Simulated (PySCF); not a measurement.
Energies from PySCF, thermal terms from the rigid-rotor harmonic-oscillator model, ideal gas at 1 bar. Table values come from the NASA 1993 polynomials. All species are closed-shell singlets. The harmonic model lacks anharmonicity and excited electronic states, which grow with temperature; levels with a mode under 35 cm⁻¹ are left out. The table's entry may be an old estimate for HNCO (not checked at source).

Harmonic frequencies at PBE0/def2-TZVP (cm⁻¹): 573, 649, 789, 1357, 2371, 3713. Point group Cs; S°(298 K) = 238.3 J/mol/K at this level.

**Question.** Work out Cp and S° of gaseous HNCO at 500, 800, 1200, 1600, 2000 K from these, and set them beside the table.

**Answer.** 
| T (K) | Cp PBE0/def2-TZVP | Cp table | S° PBE0/def2-TZVP | S° table |
|---|---|---|---|---|
| 500 | 54.8 | 55.0 | 264.2 | 264.1 |
| 800 | 63.2 | 63.6 | 291.9 | 292.0 |
| 1200 | 70.0 | 70.3 | 318.9 | 319.2 |
| 1600 | 74.1 | 74.5 | 339.7 | 340.0 |
| 2000 | 76.7 | 77.2 | 356.5 | 357.0 |
Units J/mol/K.
